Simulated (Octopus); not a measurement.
# A workflow on CH4 (methane), part 2 of 2

Octopus 16.4.

## Step 3: The polarisability at PZ81 LDA (scalar, in the pseudopotentials, pseudodojo_pbesol potentials, box margin 5 angstrom, extra states 0, frequencies ev (0) eV, grid spacing 0.22 angstrom) (run 2)

On the command line:

```console
$ OMP_NUM_THREADS=1 octopus > em_resp.log
```

The program printed:

```text
Version                : 16.4
************************** Calculation Mode **************************
Input: [CalculationMode = em_resp]
Input: [SpinComponents = unpolarized]
******************************* Space ********************************
Octopus will run in 3 dimension(s).
Octopus will treat the system as periodic in 0 dimension(s).
Input: [AllElectronType = no]
Input: [PseudopotentialSet = pseudodojo_pbesol]
Reading Coordinates from Coordinates block
****************************** Species *******************************
  Species 'C'
    type             : pseudopotential
    file format      : UPF2
    valence charge   : 4.0
    atomic number    :   6
    form on file     : kleinman-bylander
    lmax             : 1
    llocal           : -1
    projectors per l : 2
    total projectors : 4
    application form : kleinman-bylander
    orbitals         :  4
    bound orbitals   :  4
  Species 'H'
    type             : pseudopotential
    file format      : UPF2
    valence charge   : 1.0
    atomic number    :   1
    form on file     : kleinman-bylander
    lmax             : 1
    llocal           : -1
    projectors per l : 2
    total projectors : 4
    application form : kleinman-bylander
    orbitals         :  1
    bound orbitals   :  1
These symmetry elements match no point group I know of. Sorry.
***************************** Symmetries *****************************
Symmetries have been disabled by SymmetriesCompute = false.
Input: [CurvMethod = curv_affine]
Input: [DerivativesStencil = stencil_star]
Input: [SmearingFunction = semiconducting]
Input: [SymmetrizeDensity = no]
******************************* States *******************************
Total electronic charge  =        8.000
Number of states         =        4
States block-size        =        4
************************** Parallelization ***************************
Info: Octopus will run in *serial*
******************************** Grid ********************************
Simulation Box:
  Type = minimum
  Radius  [A] =   5.000
Main mesh:
  Spacing [A] = ( 0.220, 0.220, 0.220)    volume/point [A^3] =      0.01065
  # inner mesh =      75454
  # total mesh =     109193
  Grid Cutoff [eV] =   776.921749    Grid Cutoff [Ry] =    57.102700
Input: [StatesPack = yes]
** Warning:
**   The XCFunctional that you selected does not match the one used
**   to generate the pseudopotentials.
Input: [StatesOrthogonalization = cholesky_serial]
**************************** Theory Level ****************************
Input: [TheoryLevel = kohn_sham]
Exchange-correlation:
  Exchange
    Slater exchange (LDA)
  Correlation
    Perdew & Zunger (Modified) (LDA)
****************************** Hartree *******************************
Input: [DressedOrbitals = no]
The chosen Poisson solver is 'interpolating scaling functions'
Input: [FilterPotentials = filter_TS]
Info: Pseudopotential for C
  Radii for localized parts:
    local part     =  1.1 A
    non-local part =  1.0 A
    orbitals       =  4.8 A
Info: Pseudopotential for H
  Radii for localized parts:
    local part     =  1.0 A
    non-local part =  0.8 A
    orbitals       =  4.6 A
Input: [RelativisticCorrection = non_relativistic]
Input: [DFTULevel = dft_u_none]
Input: [MagneticConstrain = 0]
****************** Approximate memory requirements *******************
Mesh
  global  :       0.8 MiB
  local   :       3.3 MiB
  total   :       4.2 MiB
States
  real    :       3.3 MiB (par_kpoints + par_states + par_domains)
  complex :       6.7 MiB (par_kpoints + par_states + par_domains)
Info: Generating external potential
      done.
Input: [InteractionTiming = timing_exact]
Info: Octopus initialization completed.
Info: Starting calculation mode.
Input: [EMPerturbationType = electric]
Info: Ground-state restart information will be read from 'restart/gs'.
      Block       1 contains       4 states:       1 -       4
             Info: Reading states. 2026/12/09 at 01:28:45
          Info: States reading done. 2026/12/09 at 01:28:45
Info: Using real wavefunctions.
Info: Setting up Hamiltonian for linear response
** Warning:
**   Sternheimer equation for arbitrary occupations is under development.
**   It might not work or produce wrong results.
Input: [MixingScheme = broyden]
Info: Mixing uses    4 steps and restarts after   20 steps.
Variation of the Hamiltonian in Sternheimer equation: V_ext + hartree + fxc
Solving Sternheimer equation for linear response in unoccupied subspace only.
Sternheimer preorthogonalization: yes
Input: [Preconditioner = pre_filter]
Input: [PreconditionerFilterFactor = 0.5000]
*************************** Linear Solver ****************************
Linear Solver: Quasi-Minimal Residual, symmetric with conjugated dot product
** Warning:
**   QMR solver (symmetric with conjugated dot product) is under development.
**   It might not work or produce wrong results.
Input: [EnablePhotons = no]
Input: [PhotonEta = 0.3670E-04 H]
****************** Linear-Response Polarizabilities ******************
Wavefunctions type: Real
Calculating response for   1 frequencies.
Info: EM Resp. restart information will be written to 'restart/em_resp'.
Info: EM Resp. restart information will be read from 'restart/em_resp'.
** Warning:
**   Unable to read response wavefunctions from 'wfs_x_f1+': Initializing to zero.
** Warning:
**   Unable to read response wavefunctions from 'wfs_y_f1+': Initializing to zero.
** Warning:
**   Unable to read response wavefunctions from 'wfs_z_f1+': Initializing to zero.
Info: Calculating response for the x-direction and frequency 0.0000.
--------------------------------------------
LR SCF Iteration:   1
Frequency:             0.000000 Eta :             0.000000
   ik  ist                norm   iters            residual
    1    1            0.316945      19        0.712041E-03
    1    2            1.527256      19        0.247617E-02
    1    3            2.206853      19        0.718258E-02
    1    4            2.460462      19        0.889111E-02
SCF Residual:     0.132659E+01 (abs),     0.165823E+00 (rel)
--------------------------------------------
LR SCF Iteration:   2
Frequency:             0.000000 Eta :             0.000000
   ik  ist                norm   iters            residual
    1    1            0.337232      10        0.232631E-02
    1    2            1.317709      10        0.555141E-02
    1    3            1.900965      10        0.718916E-02
    1    4            2.173527      10        0.698086E-02
SCF Residual:     0.665089E+00 (abs),     0.831362E-01 (rel)
--------------------------------------------
LR SCF Iteration:   3
Frequency:             0.000000 Eta :             0.000000
   ik  ist                norm   iters            residual
    1    1            0.354044      11        0.133882E-02
    1    2            1.133809      11        0.471174E-02
    1    3            1.632255      11        0.579583E-02
    1    4            1.918007      11        0.560229E-02
SCF Residual:     0.162823E+00 (abs),     0.203528E-01 (rel)
--------------------------------------------
LR SCF Iteration:   4
Frequency:             0.000000 Eta :             0.000000
   ik  ist                norm   iters            residual
    1    1            0.336720      10        0.100022E-02
    1    2            1.131130      10        0.660201E-03
    1    3            1.620240      10        0.138849E-02
    1    4            1.898963      10        0.161481E-02
SCF Residual:     0.194337E-01 (abs),     0.242921E-02 (rel)
--------------------------------------------
LR SCF Iteration:   5
Frequency:             0.000000 Eta :             0.000000
   ik  ist                norm   iters            residual
    1    1            0.335972      11        0.641725E-04
    1    2            1.128132      11        0.120680E-03
    1    3            1.615831      11        0.169559E-03
    1    4            1.894313      11        0.177555E-03
SCF Residual:     0.645486E-02 (abs),     0.806858E-03 (rel)
--------------------------------------------
LR SCF Iteration:   6
Frequency:             0.000000 Eta :             0.000000
   ik  ist                norm   iters            residual
    1    1            0.336796      11        0.284253E-04
    1    2            1.127859      11        0.254656E-04
    1    3            1.615905      11        0.461423E-04
    1    4            1.894753      11        0.513856E-04
SCF Residual:     0.217517E-02 (abs),     0.271896E-03 (rel)
--------------------------------------------
LR SCF Iteration:   7
Frequency:             0.000000 Eta :             0.000000
   ik  ist                norm   iters            residual
    1    1            0.336638      10        0.146877E-04
    1    2            1.127854      10        0.903915E-05
    1    3            1.615717      10        0.166783E-04
    1    4            1.894519      10        0.195153E-04
SCF Residual:     0.127316E-03 (abs),     0.159146E-04 (rel)
--------------------------------------------
LR SCF Iteration:   8
Frequency:             0.000000 Eta :             0.000000
   ik  ist                norm   iters            residual
    1    1            0.336634      11        0.452249E-06
    1    2            1.127853      11        0.407650E-06
    1    3            1.615697      11        0.879453E-06
    1    4            1.894491      11        0.113983E-05
SCF Residual:     0.750055E-04 (abs),     0.937569E-05 (rel)
--------------------------------------------
LR SCF Iteration:   9
Frequency:             0.000000 Eta :             0.000000
   ik  ist                norm   iters            residual
    1    1            0.336636       9        0.514338E-06
    1    2            1.127855       9        0.455849E-06
    1    3            1.615701       9        0.619042E-06
    1    4            1.894497       9        0.819173E-06
SCF Residual:     0.257153E-04 (abs),     0.321442E-05 (rel)
--------------------------------------------
LR SCF Iteration:  10
Frequency:             0.000000 Eta :             0.000000
   ik  ist                norm   iters            residual
    1    1            0.336633       7        0.616132E-06
    1    2            1.127860       7        0.717476E-06
    1    3            1.615706       7        0.890087E-06
    1    4            1.894502       7        0.895930E-06
SCF Residual:     0.876331E-05 (abs),     0.109541E-05 (rel)
--------------------------------------------
Info: SCF for response converged in   10 iterations.
      Total Hamiltonian applications:     436
Info: Calculating response for the y-direction and frequency 0.0000.
--------------------------------------------
LR SCF Iteration:   1
Frequency:             0.000000 Eta :             0.000000
   ik  ist                norm   iters            residual
    1    1            0.316951      19        0.711254E-03
    1    2            1.819531      19        0.206464E-02
    1    3            2.307254      19        0.927479E-02
    1    4            2.149724      19        0.720334E-02
SCF Residual:     0.132713E+01 (abs),     0.165892E+00 (rel)
--------------------------------------------
LR SCF Iteration:   2
Frequency:             0.000000 Eta :             0.000000
   ik  ist                norm   iters            residual
    1    1            0.337243      10        0.232486E-02
    1    2            1.538625      10        0.664207E-02
    1    3            2.064703      10        0.657288E-02
    1    4            1.855728      10        0.712176E-02
SCF Residual:     0.665362E+00 (abs),     0.831703E-01 (rel)
--------------------------------------------
LR SCF Iteration:   3
Frequency:             0.000000 Eta :             0.000000
   ik  ist                norm   iters            residual
    1    1            0.354070      11        0.133623E-02
    1    2            1.292713      11        0.559583E-02
    1    3            1.845448      11        0.534067E-02
    1    4            1.597251      11        0.574816E-02
SCF Residual:     0.162847E+00 (abs),     0.203559E-01 (rel)
--------------------------------------------
LR SCF Iteration:   4
Frequency:             0.000000 Eta :             0.000000
   ik  ist                norm   iters            residual
    1    1            0.336717      10        0.100180E-02
    1    2            1.288328      10        0.850379E-03
    1    3            1.826488      10        0.160673E-02
    1    4            1.585695      10        0.137518E-02
SCF Residual:     0.193422E-01 (abs),     0.241778E-02 (rel)
--------------------------------------------
LR SCF Iteration:   5
Frequency:             0.000000 Eta :             0.000000
   ik  ist                norm   iters            residual
    1    1            0.336039      11        0.651339E-04
    1    2            1.284383      11        0.150902E-03
    1    3            1.822154      11        0.175000E-03
    1    4            1.581262      11        0.171616E-03
SCF Residual:     0.633936E-02 (abs),     0.792420E-03 (rel)
--------------------------------------------
LR SCF Iteration:   6
Frequency:             0.000000 Eta :             0.000000
   ik  ist                norm   iters            residual
    1    1            0.336801      11        0.272475E-04
    1    2            1.284305      11        0.286375E-04
    1    3            1.822745      11        0.474399E-04
    1    4            1.581465      11        0.415908E-04
SCF Residual:     0.206698E-02 (abs),     0.258372E-03 (rel)
--------------------------------------------
LR SCF Iteration:   7
Frequency:             0.000000 Eta :             0.000000
   ik  ist                norm   iters            residual
    1    1            0.336667      10        0.135381E-04
    1    2            1.284173      10        0.130994E-04
    1    3            1.822520      10        0.188089E-04
    1    4            1.581249      10        0.166892E-04
SCF Residual:     0.142637E-03 (abs),     0.178296E-04 (rel)
--------------------------------------------
LR SCF Iteration:   8
Frequency:             0.000000 Eta :             0.000000
   ik  ist                norm   iters            residual
    1    1            0.336663      11        0.536757E-06
    1    2            1.284156      11        0.817684E-06
    1    3            1.822495      11        0.131826E-05
    1    4            1.581232      11        0.100913E-05
SCF Residual:     0.764878E-04 (abs),     0.956097E-05 (rel)
--------------------------------------------
LR SCF Iteration:   9
Frequency:             0.000000 Eta :             0.000000
   ik  ist                norm   iters            residual
    1    1            0.336664       8        0.823840E-06
    1    2            1.284157       8        0.847714E-06
    1    3            1.822501       8        0.992064E-06
    1    4            1.581240       8        0.902039E-06
SCF Residual:     0.313083E-04 (abs),     0.391353E-05 (rel)
--------------------------------------------
LR SCF Iteration:  10
Frequency:             0.000000 Eta :             0.000000
   ik  ist                norm   iters            residual
    1    1            0.336662       7        0.582337E-06
    1    2            1.284163       7        0.832807E-06
    1    3            1.822507       7        0.877763E-06
    1    4            1.581244       7        0.854639E-06
SCF Residual:     0.817925E-05 (abs),     0.102241E-05 (rel)
--------------------------------------------
Info: SCF for response converged in   10 iterations.
      Total Hamiltonian applications:     432
Info: Calculating response for the z-direction and frequency 0.0000.
--------------------------------------------
LR SCF Iteration:   1
Frequency:             0.000000 Eta :             0.000000
   ik  ist                norm   iters            residual
    1    1            0.316981      19        0.711097E-03
    1    2            2.758676      19        0.899268E-02
    1    3            1.750037      19        0.840968E-03
    1    4            1.607325      19        0.313098E-02
SCF Residual:     0.132838E+01 (abs),     0.166048E+00 (rel)
--------------------------------------------
LR SCF Iteration:   2
Frequency:             0.000000 Eta :             0.000000
   ik  ist                norm   iters            residual
    1    1            0.337170       9        0.367875E-02
    1    2            2.445737       9        0.985304E-02
    1    3            1.484894       9        0.949304E-02
    1    4            1.383582       9        0.861828E-02
SCF Residual:     0.666278E+00 (abs),     0.832848E-01 (rel)
--------------------------------------------
LR SCF Iteration:   3
Frequency:             0.000000 Eta :             0.000000
   ik  ist                norm   iters            residual
    1    1            0.354171      11        0.134945E-02
    1    2            2.159675      11        0.556862E-02
    1    3            1.247692      11        0.554757E-02
    1    4            1.182907      11        0.516326E-02
SCF Residual:     0.162829E+00 (abs),     0.203536E-01 (rel)
--------------------------------------------
LR SCF Iteration:   4
Frequency:             0.000000 Eta :             0.000000
   ik  ist                norm   iters            residual
    1    1            0.336644      11        0.652241E-03
    1    2            2.137214      11        0.125071E-02
    1    3            1.245080      11        0.548501E-03
    1    4            1.180447      11        0.571295E-03
SCF Residual:     0.190192E-01 (abs),     0.237739E-02 (rel)
--------------------------------------------
LR SCF Iteration:   5
Frequency:             0.000000 Eta :             0.000000
   ik  ist                norm   iters            residual
    1    1            0.336247      11        0.660140E-04
    1    2            2.131237      11        0.180358E-03
    1    3            1.240238      11        0.164458E-03
    1    4            1.176191      11        0.151296E-03
SCF Residual:     0.781125E-02 (abs),     0.976406E-03 (rel)
--------------------------------------------
LR SCF Iteration:   6
Frequency:             0.000000 Eta :             0.000000
   ik  ist                norm   iters            residual
    1    1            0.336666       9        0.488825E-04
    1    2            2.132236       9        0.727017E-04
    1    3            1.240511       9        0.434058E-04
    1    4            1.176394       9        0.426412E-04
SCF Residual:     0.138910E-02 (abs),     0.173637E-03 (rel)
--------------------------------------------
LR SCF Iteration:   7
Frequency:             0.000000 Eta :             0.000000
   ik  ist                norm   iters            residual
    1    1            0.336708      10        0.893897E-05
    1    2            2.132177      10        0.138513E-04
    1    3            1.240503      10        0.111906E-04
    1    4            1.176428      10        0.108714E-04
SCF Residual:     0.229348E-03 (abs),     0.286685E-04 (rel)
--------------------------------------------
LR SCF Iteration:   8
Frequency:             0.000000 Eta :             0.000000
   ik  ist                norm   iters            residual
    1    1            0.336709      10        0.222167E-05
    1    2            2.132161      10        0.202205E-05
    1    3            1.240477      10        0.197589E-05
    1    4            1.176411      10        0.183116E-05
SCF Residual:     0.881594E-04 (abs),     0.110199E-04 (rel)
--------------------------------------------
LR SCF Iteration:   9
Frequency:             0.000000 Eta :             0.000000
   ik  ist                norm   iters            residual
    1    1            0.336709      20        0.960593E-06
    1    2            2.132172      20        0.211740E-06
    1    3            1.240476      20        0.215699E-06
    1    4            1.176410      20        0.238186E-07
SCF Residual:     0.419432E-04 (abs),     0.524290E-05 (rel)
--------------------------------------------
LR SCF Iteration:  10
Frequency:             0.000000 Eta :             0.000000
   ik  ist                norm   iters            residual
    1    1            0.336707       8        0.891660E-06
    1    2            2.132183       8        0.735836E-06
    1    3            1.240486       8        0.735107E-06
    1    4            1.176419       8        0.682059E-06
SCF Residual:     0.122078E-04 (abs),     0.152597E-05 (rel)
--------------------------------------------
LR SCF Iteration:  11
Frequency:             0.000000 Eta :             0.000000
   ik  ist                norm   iters            residual
    1    1            0.336707       4        0.977546E-06
    1    2            2.132183       4        0.666221E-06
    1    3            1.240486       4        0.681593E-06
    1    4            1.176419       4        0.623761E-06
SCF Residual:     0.726035E-05 (abs),     0.907543E-06 (rel)
--------------------------------------------
Info: SCF for response converged in   11 iterations.
      Total Hamiltonian applications:     488
Info: Calculating polarizabilities.
Octopus emitted 4 warnings.
Octopus used 2 experimental features:
  Since you used one or more experimental features, results are likely
  wrong and should not  be considered as valid scientific data.  Check
  or contact the octopus developers for details.
```

Run time: 7.2 s. Hardware: 1 thread of Intel Xeon Platinum 8488C (Sapphire Rapids), shared host; peak memory 0.1 GiB.

## Step 4: Outcome

What follows sums up all 2 parts.

```
                                   quantity        value
              run 1, PZ81 LDA: total energy  -8.32359 Eh
             run 1, PZ81 LDA: dipole moment       0.00 D
               run 1, PZ81 LDA: HOMO energy     -9.46 eV
  run 1, PZ81 LDA: largest force on an atom   0.497 eV/Å
run 2, PZ81 LDA: mean static polarisability   17.9 bohr³
```

The largest force (run 1, PZ81 LDA) is 0.50 eV/Å: the shape isn't a stationary point for this species at this level.
